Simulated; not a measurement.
**Property card for LuBrO**

LuBrO:
```
CELL_PARAMETERS angstrom
      3.75757     0.00000     0.00000
      0.00000     3.75757     0.00000
      0.00000     0.00000     8.29155
ATOMIC_POSITIONS crystal
  Lu 0.00000 0.50000 0.36529
  Lu 0.50000 0.00000 0.63471
  Br 0.50000 0.00000 0.16734
  Br 0.00000 0.50000 0.83266
  O  0.00000 0.00000 0.50000
  O  0.50000 0.50000 0.50000
```

Space group P4/nmm (No. 129); conventional cell a = b = 3.758 Å, c = 8.292 Å, α = β = γ = 90.00°.

Method: the unnamed program at the PBE+D3(BJ) level (PAW). The cell and atoms are relaxed at this level. Other levels are named where they apply.

Cell and energy:

- Volume per atom: 19.51 Å³
- Density: 7.68 g/cm³
- Formation energy from the elements (no fitted shifts): -2.85 eV/atom

Electronic structure:

- Band gap: 4.18 eV (smallest direct gap 4.19 eV)
- Valence-band maximum: at Γ
- Conduction-band minimum: on the Γ–Z line, 19 % of the way from Γ (2 equivalent valleys)
- Electron effective mass: 0.35, 0.35, 0.85 mₑ (principal values)
- Electron effective mass with spin–orbit coupling: 0.36, 0.36, 0.86 mₑ (principal values)
- Hole effective mass: 0.36, 2.6, 2.6 mₑ (principal values)
- Hole effective mass with spin–orbit coupling: 0.43, 1.3, 1.3 mₑ (principal values)
- HSE06 gap on the PBE+D3(BJ) cell: 5.47 eV
- Gap with spin–orbit coupling: 4.05 eV

Mechanics:

- Bulk modulus (Birch–Murnaghan fit): 24.4 GPa
- Pressure derivative B′: 10.3
- Elastic constants (relaxed ions, GPa): C11 = 149, C12 = 39.9, C13 = 16.0, C33 = 28.0, C44 = 14.5, C66 = 52.1
- Mechanical stability: stable (all eigenvalues of C positive)
- Hill bulk and shear moduli: 39.3 and 27.0 GPa
- Young's modulus: 65.9 GPa
- Poisson's ratio: 0.22
- Debye temperature from the elastic constants: 229 K

Dielectric response:

Electronic dielectric constant ε∞ (DFPT): 4.57 (xx = yy), 3.86 (zz)
Static dielectric constant ε0 (ions relaxed, cell fixed): 20.8 (xx = yy), 6.04 (zz)
Born charges (a third of the trace): Lu +3.76, Br -1.27, O -2.49 e

Phonons:

Highest zone-centre frequency (without LO–TO term): 564 cm⁻¹
Zone-centre stability: no imaginary mode at Γ

Charges:

Bader charges: Lu +2.09, Br -0.74, O -1.35 e

Measured values beside these (the calculation is for a static lattice, so differences also hold thermal and zero-point effects unless the basis says static lattice):

| quantity | measured | PBE+D3(BJ) | basis and source |
|---|---|---|---|
| V (Å³/atom) | 19.73 | 19.51 | room temperature; 293 K; as given in COD 2214421: Acta Crystallographica Section E 63, i156 (2007) |

A phase with this formula and space group has been measured at room temperature (as given in COD 2214421: Acta Crystallographica Section E 63, i156 (2007)). Symmetry was held in the PBE+D3(BJ) relaxation. The references are the lowest solids computed at this level, not always the standard phases (solids in place of the gases). Scalar-relativistic: spin–orbit coupling is off unless named, which matters more the heavier the elements.

Potentials: the later of the program's two PAW sets.
